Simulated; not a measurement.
1T (CdI2-type) TaS2 (undistorted form, which takes a superstructure on cooling) was calculated with HSE06-D3(BJ) (PAW).

Rigid layers of the crystal as relaxed at this level are moved apart or together:

```json
[
 {"run": "1", "k mesh": "12×12×6", "layer repeat (Å)": "5.7", "energy against free layers (meV/Å²)": "-54.85", "gap on the mesh (eV)": "0.000"},
 {"run": "2", "k mesh": "12×12×6", "layer repeat (Å)": "5.9", "energy against free layers (meV/Å²)": "-53.20", "gap on the mesh (eV)": "0.000"},
 {"run": "3", "k mesh": "12×12×6", "layer repeat (Å)": "6.3", "energy against free layers (meV/Å²)": "-44.90", "gap on the mesh (eV)": "0.000"},
 {"run": "4", "k mesh": "12×12×6", "layer repeat (Å)": "6.9", "energy against free layers (meV/Å²)": "-30.66", "gap on the mesh (eV)": "0.000"},
 {"run": "5", "k mesh": "12×12×4", "layer repeat (Å)": "8.9", "energy against free layers (meV/Å²)": "-7.54", "gap on the mesh (eV)": "0.000"}
]
```

The lowest energy of these points lies at a layer repeat of 5.70 Å, the shortest one run, so the points don't bracket the minimum.

Spin–orbit coupling is not included.

Note: exact exchange on metals is sensitive to the k mesh and can open a false gap.
